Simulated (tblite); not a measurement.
C₄HN₂ (doublet state).
SMILES: `C#CC(=[N])C#N`

Computed values, GFN2-xTB/tblite, gas phase, harmonic and unscaled. Errors from tens to a few hundred cm⁻¹ against measured bands are possible. Open shells enter through the occupations alone, without spin polarisation, and single modes of such species can be off by tens of per cent.

Harmonic wavenumbers (cm⁻¹): 101.0, 191.6, 199.6, 295.6, 403.3, 498.5, 579.4, 641.6, 680.2, 764.8, 1028.7, 1728.1, 2237.1, 2379.6, 3378.6.

A = 6802, B = 3099, C = 2129 MHz; mass 77.014 u (most abundant isotopes); point group Cs, symmetry number 1; spin multiplicity 2.

Task: Zero-point energy?

Result: ½Σν̃ = 7554 cm⁻¹ = 90.37 kJ/mol.

Task: What is S at 350 K and 1 bar for an ideal gas of classical rigid rotors and harmonic oscillators?

Result: Translation 166.37, rotation 112.35, vibration 61.66, spin (R ln 2) 5.76: S = 346.1 J/(mol K).

Task: And Cp and H(350 K) − H(0)?

Result: Cp = 98.30 J/(mol K), of which vibrations give 65.05 (their classical limit is 15 R = 124.7); H(350 K) − H(0) = 23.73 kJ/mol without the zero-point energy, 12.09 from vibrations.

Task: Which modes carry the vibrational entropy at 350 K?

Result: 101.0 cm⁻¹: 15.68; 191.6 cm⁻¹: 10.51; 199.6 cm⁻¹: 10.19; 295.6 cm⁻¹: 7.19; 403.3 cm⁻¹: 5.00; 498.5 cm⁻¹: 3.67 J/(mol K); the other 9 give 9.42 together.

Task: How do the functions run with temperature in this model?

Result: 
```csv
T (K),S (J/(mol K)),Cp (J/(mol K)),H − H(0) (kJ/mol),G − H(0) (kJ/mol),ln q(vib)
100,253.6,52.8,4.07,-21.30,0.41
200,297.5,75.5,10.52,-48.97,1.47
300,331.4,92.2,18.96,-80.47,2.66
500,383.6,111.3,39.53,-152.25,4.98
800,439.6,127.0,75.49,-276.21,8.00
1000,468.7,133.8,101.61,-367.12,9.74
```

q(vib) and H(0) count from the zero-point level.

Task: Blend soft modes into free rotors: weight 1/[1 + (100 cm⁻¹/ν̃)⁴] for the oscillator and the rest for a rotor with moment μB/(μ + B), μ = h/(8π²ν), B = 10⁻⁴⁴ kg m². What vibrational entropy results?

Result: 60.09 J/(mol K) in place of 61.66, which changes −T·S at 350 K by +0.55 kJ/mol.

Hindered rotation and anharmonicity are outside this model.

Cost: the GFN2-xTB harmonic vibrations run behind this (7 atoms in its input) needed 0.11 s of wall time on one thread of Arm Neoverse V1, with a peak memory of 0.18 GiB. The host was shared with other jobs.
